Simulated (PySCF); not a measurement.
# `N(=C/C)/NC`, C3H8N2

Geometry:
```json
{"atom": "C1", "x (Å)": "-2.025", "y (Å)": "-0.282", "z (Å)": "-0.163"}
{"atom": "C2", "x (Å)": "-1.025", "y (Å)": "0.672", "z (Å)": "0.430"}
{"atom": "N3", "x (Å)": "0.234", "y (Å)": "0.654", "z (Å)": "0.284"}
{"atom": "N4", "x (Å)": "0.864", "y (Å)": "-0.312", "z (Å)": "-0.398"}
{"atom": "C5", "x (Å)": "2.200", "y (Å)": "0.006", "z (Å)": "-0.835"}
{"atom": "H6", "x (Å)": "-1.913", "y (Å)": "-1.274", "z (Å)": "0.278"}
{"atom": "H7", "x (Å)": "-1.877", "y (Å)": "-0.377", "z (Å)": "-1.242"}
{"atom": "H8", "x (Å)": "-3.037", "y (Å)": "0.067", "z (Å)": "0.018"}
{"atom": "H9", "x (Å)": "-1.395", "y (Å)": "1.464", "z (Å)": "1.064"}
{"atom": "H10", "x (Å)": "0.319", "y (Å)": "-0.878", "z (Å)": "-1.046"}
{"atom": "H11", "x (Å)": "2.671", "y (Å)": "0.599", "z (Å)": "-0.055"}
{"atom": "H12", "x (Å)": "2.758", "y (Å)": "-0.919", "z (Å)": "-0.976"}
{"atom": "H13", "x (Å)": "2.220", "y (Å)": "0.579", "z (Å)": "-1.771"}
```

The calculation used GIAO PBE0/aug-pcSseg-1 magnetisability, rotational g tensor and spin-rotation constants, non-relativistic, gas phase (PySCF). Geometry: GFN2-xTB.

Task: Give the nuclear spin-rotation constants along the inertial axes (H = +C I·J) beside the isotropic shieldings.

Result: Rotational constants 15.8694, 2.7986, 2.4756 GHz. A star marks the isotopologue with that one atom substituted, in its own axes.
| atom | isotope | Caa (kHz) | Cbb (kHz) | Ccc (kHz) | mean (kHz) | σ (ppm) |
| --- | --- | --- | --- | --- | --- | --- |
| N3 | 14N | 4.292 | 0.708 | 0.159 | 1.720 | -119.5 |
| N4 | 14N | 1.772 | 0.188 | 0.168 | 0.709 | 138.5 |
| H6 | 1H | -1.659 | -0.219 | -0.030 | -0.636 | 30.1 |
| H7 | 1H | -1.401 | -0.143 | -0.133 | -0.559 | 30.0 |
| H8 | 1H | 0.468 | -0.308 | -0.273 | -0.038 | 29.9 |
| H9 | 1H | -0.806 | 0.124 | -0.239 | -0.307 | 25.3 |
| H10 | 1H | -1.243 | 0.090 | -0.267 | -0.473 | 26.7 |
| H11 | 1H | -1.283 | 0.080 | -0.254 | -0.486 | 28.1 |
| H12 | 1H | -0.917 | -0.095 | -0.175 | -0.396 | 28.5 |
| H13 | 1H | -1.544 | -0.274 | 0.090 | -0.576 | 28.4 |
| C1 | 13C* | 2.436 | 0.351 | 0.281 | 1.023 | 174.9 |
| C2 | 13C* | 4.955 | 1.219 | 0.445 | 2.207 | 57.8 |
| C5 | 13C* | 2.132 | 0.544 | 0.479 | 1.051 | 145.7 |

For the geometry as given, no vibrational averaging.

Task: How do the rotational constants and the g tensor change when H6, H7, H8, H9, H10, H11, H12, H13 are replaced by deuterium?

Result: Constants 11.5099, 2.2603, 1.9996 GHz; g -0.0719, -0.0109, -0.0006, against -0.0986, -0.0135, -0.0005 before.

Timing: the PySCF run behind this (13 atoms in its input) took 40 s (wall time) on one thread of Arm Neoverse N1, with a peak memory of 0.74 GiB. The host was shared with other jobs.
